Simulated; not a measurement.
Born–Oppenheimer molecular dynamics of H3P + N2 (6 atoms, charge 0, multiplicity 1). It goes on from the last frame of an earlier run, with new velocities.

The calculation used RKS PBE/STO-3G.

```
ensemble                      : NVE (velocity Verlet)
time step                     : 1 fs
steps asked                   : 266
starting velocities drawn for : 300 K
seed                          : 385627
```

Frames 10 fs apart, positions in Å.

Velocities at 140.0 fs (Å/ps):

```
N -0.36 0.50 1.23
N 0.18 -0.64 -6.45
P 0.36 0.59 2.09
H 18.68 -8.65 12.01
H -29.55 -27.02 4.87
H 2.25 19.53 -8.54
```

```xyz
6
Properties=species:S:1:pos:R:3 time_fs=140.0 energy_less_start_eV=-0.022 T=345
N -0.658 -0.397 -3.326
N 0.165 0.319 -2.796
P -0.086 0.301 2.288
H 0.298 -0.926 1.716
H 0.751 0.106 3.485
H 0.948 1.013 1.562
6
Properties=species:S:1:pos:R:3 time_fs=150.0 energy_less_start_eV=-0.046 T=389
N -0.667 -0.397 -3.316
N 0.172 0.317 -2.858
P -0.087 0.303 2.302
H 0.441 -0.886 1.792
H 0.643 -0.004 3.530
H 0.981 1.042 1.755
6
Properties=species:S:1:pos:R:3 time_fs=160.0 energy_less_start_eV=0.009 T=283
N -0.677 -0.398 -3.309
N 0.181 0.317 -2.917
P -0.086 0.299 2.318
H 0.489 -0.834 1.694
H 0.536 0.111 3.577
H 1.039 1.036 2.022
6
Properties=species:S:1:pos:R:3 time_fs=170.0 energy_less_start_eV=0.052 T=203
N -0.702 -0.410 -3.308
N 0.203 0.328 -2.971
P -0.080 0.304 2.337
H 0.608 -0.858 1.821
H 0.296 -0.122 3.596
H 0.998 1.156 2.032
6
Properties=species:S:1:pos:R:3 time_fs=180.0 energy_less_start_eV=0.004 T=294
N -0.702 -0.402 -3.296
N 0.201 0.318 -3.034
P -0.086 0.299 2.348
H 0.716 -0.779 1.785
H 0.284 -0.018 3.665
H 1.109 1.144 2.382
6
Properties=species:S:1:pos:R:3 time_fs=190.0 energy_less_start_eV=-0.054 T=403
N -0.714 -0.405 -3.291
N 0.212 0.319 -3.092
P -0.078 0.301 2.365
H 0.763 -0.740 1.864
H 0.077 -0.181 3.723
H 1.056 1.229 2.456
6
Properties=species:S:1:pos:R:3 time_fs=200.0 energy_less_start_eV=-0.042 T=381
N -0.731 -0.410 -3.284
N 0.227 0.324 -3.150
P -0.073 0.302 2.379
H 0.828 -0.673 1.970
H -0.047 -0.267 3.718
H 0.992 1.219 2.647
6
Properties=species:S:1:pos:R:3 time_fs=210.0 energy_less_start_eV=0.028 T=250
N -0.724 -0.397 -3.275
N 0.217 0.309 -3.211
P -0.070 0.301 2.393
H 0.909 -0.596 1.989
H -0.123 -0.207 3.735
H 0.906 1.129 2.906
6
Properties=species:S:1:pos:R:3 time_fs=220.0 energy_less_start_eV=0.022 T=259
N -0.738 -0.401 -3.268
N 0.230 0.311 -3.270
P -0.062 0.307 2.417
H 0.972 -0.631 2.119
H -0.329 -0.432 3.579
H 0.843 1.239 2.907
6
Properties=species:S:1:pos:R:3 time_fs=230.0 energy_less_start_eV=0.013 T=278
N -0.744 -0.398 -3.260
N 0.234 0.307 -3.330
P -0.061 0.305 2.425
H 1.094 -0.566 2.160
H -0.371 -0.326 3.640
H 0.767 1.151 3.261
6
Properties=species:S:1:pos:R:3 time_fs=240.0 energy_less_start_eV=-0.016 T=334
N -0.734 -0.384 -3.254
N 0.221 0.291 -3.388
P -0.055 0.309 2.446
H 1.114 -0.552 2.304
H -0.509 -0.515 3.519
H 0.708 1.215 3.324
6
Properties=species:S:1:pos:R:3 time_fs=250.0 energy_less_start_eV=-0.066 T=424
N -0.748 -0.387 -3.245
N 0.233 0.292 -3.449
P -0.044 0.310 2.465
H 1.110 -0.486 2.388
H -0.632 -0.559 3.441
H 0.548 1.181 3.459
```

Of the whole run (266 fs, mean temperature of the second half 311 K): The conserved energy stayed within 0.49 meV per atom of its start (net change 0.31 meV per atom), so the integration is sound. A run of 0.27 ps of so small a system gives no equilibrium averages. Limits of this set-up: minimal basis.

Run time: 88 s on 1 thread of Arm Neoverse V2 (shared host), peak memory 0.18 GiB.
